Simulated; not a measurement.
Basis-set extrapolation for C$_{5}$H$_{12}$O (`CCCC(C)O`) (PBE0-D4/def2-TZVP geometry, frozen core). Multiplicity 1, RHF reference.

```csv
,def2-TZVPP,def2-QZVPP
HF,-271.298469,-271.311385
MP2 correlation,-1.123803,-1.198390
CCSD(T) correlation,-1.228179,not run
```

Energies in hartree. Use E(X) = E(∞) + A·exp(−7.88·√X) for Hartree–Fock and E(X) = E(∞) + B·X^(−2.97) for correlation, with X = 3 and 4, and add CCSD(T) minus MP2 of the smaller set to the MP2 limit.

What is the CCSD(T) energy at the basis-set limit?

HF limit: -271.311385 + (-0.012916) × 0.13774 = -271.31316. MP2 limit: -1.198390 + (-0.074587) × 0.74074 = -1.25364. Higher-order term: -1.228179 − (-1.123803) = -0.10438. Total: -272.67118 hartree, 379.5 kJ/mol below CCSD(T)/def2-TZVPP.

Wall-clock time of a run on this molecule: PBE0-D4/def2-TZVP relaxation, 84 s. It ran on one NVIDIA H100 GPU, with 2 threads of AMD EPYC 7R13. Shared host and GPU; development build.
